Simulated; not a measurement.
# NO (charge +1): search for lower mean-field states in Python

Wanted for NO (charge +1): a search for lower mean-field states.

Program: an electronic-structure code, driven from Python. Level of theory: Hartree-Fock/cc-pVDZ. These are calculated values, not measurements.

## (1) Starting point

Bond lengths: N1–O2 1.355 Å.

No structure file is read: the coordinates are typed or built in the script.

## (2) The script

The input, states.py:

```python
# -*- coding: utf-8 -*-
'''Does a wider search find a lower mean-field state of NO(+)?'''

import logging
import sys

import dft as az
from ase import Atoms
import numpy as np

logging.basicConfig(stream=sys.stdout, format='[%(levelname)s] %(message)s')
logger = logging.getLogger('calc')
logger.setLevel(logging.INFO)

atoms = Atoms(['N', 'O'], positions=[
    (0.0, 0.0, 0.0),
    (0.0, 0.0, 1.355),
])
mol = az.Crystal.molecule_from_ase(atoms)
symbols = [site.symbol for site in mol.cartesian_sites]

start = np.array([site.position_ang for site in mol.cartesian_sites])
for factor in [1.0, 1.5]:
    xyz = (start - start.mean(axis=0)) * factor
    scaled = az.Crystal.molecule()
    for symbol, place in zip(symbols, xyz):
        scaled = scaled.atom(symbol, place.tolist())
    model = scaled.calculation()
    model = model.basis(gaussian='cc-pVDZ').functional('HF')
    model = model.charge(1)
    model = model.spin('collinear')
    for search in ('off', 'standard'):
        try:
            r = model.scf(lower_state_search=search).run(threads=1, pin='off').report
        except az.DftError as error:
            logger.info(f'x{factor} search {search}: {type(error).__name__}')
            continue
        state = r['mean_field']['state']
        logger.info(f'all distances x{factor}, search {search:8s} E = {r["free_energy_ev"]:.5f} eV  <S^2> = {abs(state["spin_squared"]):.3f}  other states met: {len(r["mean_field"]["others"])}')
```

## (3) The calls as engine input

The engine receives this input (first run):

```yaml
crystal:
  periodic: [false, false, false]
  atoms:
    - { symbol: "N", position_ang: [0.0, 0.0, -0.6775] }
    - { symbol: O, position_ang: [0.0, 0.0, 0.6775] }
basis:
  gaussian:
    orbitals: cc-pVDZ
hamiltonian:
  xc: hf
magnetization:
  spin_polarized: true
total_charge: 1.0
scf:
  lower_state_search: "off"
```

## (4) Launch

Launch:

```bash
$ python states.py
```

Output:

```text
[INFO] all distances x1.0, search off      E = -3502.61823 eV  <S^2> = 0.000  other states met: 0
[INFO] all distances x1.0, search standard E = -3505.16930 eV  <S^2> = 1.461  other states met: 5
[INFO] all distances x1.5, search off      E = -3500.74679 eV  <S^2> = 1.996  other states met: 0
[INFO] all distances x1.5, search standard E = -3503.78634 eV  <S^2> = 2.696  other states met: 5
```

It took 1.2 s on 1 thread of Arm Neoverse V2, shared host; peak memory 0.15 GiB.

## (5) What changed from run to run

The engine's inputs for the other runs:

Run 2, against run 1:

```diff
@@ -15 +15 @@
-  lower_state_search: "off"
+  lower_state_search: standard
```

Run 3, against run 1:

```diff
@@ -4,2 +4,2 @@
-    - { symbol: "N", position_ang: [0.0, 0.0, -0.6775] }
-    - { symbol: O, position_ang: [0.0, 0.0, 0.6775] }
+    - { symbol: "N", position_ang: [0.0, 0.0, -1.0162499999999999] }
+    - { symbol: O, position_ang: [0.0, 0.0, 1.0162499999999999] }
```

Run 4, against run 1:

```diff
@@ -4,2 +4,2 @@
-    - { symbol: "N", position_ang: [0.0, 0.0, -0.6775] }
-    - { symbol: O, position_ang: [0.0, 0.0, 0.6775] }
+    - { symbol: "N", position_ang: [0.0, 0.0, -1.0162499999999999] }
+    - { symbol: O, position_ang: [0.0, 0.0, 1.0162499999999999] }
@@ -15 +15 @@
-  lower_state_search: "off"
+  lower_state_search: standard
```

## (6) The engine's runs

The 4 runs, in the order started:

```csv
run,search,energy from run 2 (eV),<S²>,SCF cycles,CPU time (s)
1,off,2.5511,0.00,20,0.06
2,standard,0.0000,1.46,82,0.17
3,off,4.4225,2.00,41,0.12
4,standard,1.3830,2.70,161,0.38
```

## (7) What came out

| quantity | value |
| --- | --- |
| lower state found by the search | 2.551 eV lower at distances × 1.0; 3.040 eV lower at distances × 1.5 |
| runs compared | 4 |

What this shows: Where bonds are stretched, a single start can end above the lowest mean-field state, which breaks spin symmetry. All 4 runs converged, in 20 to 161 cycles. Reading the output:
- The count of other states can hold repeated and symmetry-equivalent ends of the search; scaling all distances is a test, and for more than two atoms no physical path.
